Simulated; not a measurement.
A run for the program: R-PBE/def2-TZVPPD on C2H6O (SMILES COC). Files ending in .json are basis or fitting sets from the Basis Set Exchange.

Input:
```yaml
crystal:
  periodic: [false, false, false]
  atoms:
    - {symbol: C, position_ang: [-0.55886201, 1.03410294, 4.55665373]}
    - {symbol: O, position_ang: [-0.53542229, -0.34034945, 4.23672080]}
    - {symbol: C, position_ang: [0.77244455, -0.87043174, 4.24161647]}
    - {symbol: H, position_ang: [0.01589684, 1.62229614, 3.83006599]}
    - {symbol: H, position_ang: [-0.14858521, 1.21721938, 5.55821199]}
    - {symbol: H, position_ang: [-1.59880229, 1.35628391, 4.53401673]}
    - {symbol: H, position_ang: [1.41414341, -0.35453817, 3.51637443]}
    - {symbol: H, position_ang: [0.69871041, -1.92235443, 3.96975549]}
    - {symbol: H, position_ang: [1.23230551, -0.78801346, 5.23497963]}
basis:
  gaussian:
    orbitals: def2-TZVPPD.json
hamiltonian:
  xc: {name: PBE}
scf: {lower_state_search: off}
```

Question: Give the final energy of this run.

Answer: -154.8916 hartree.
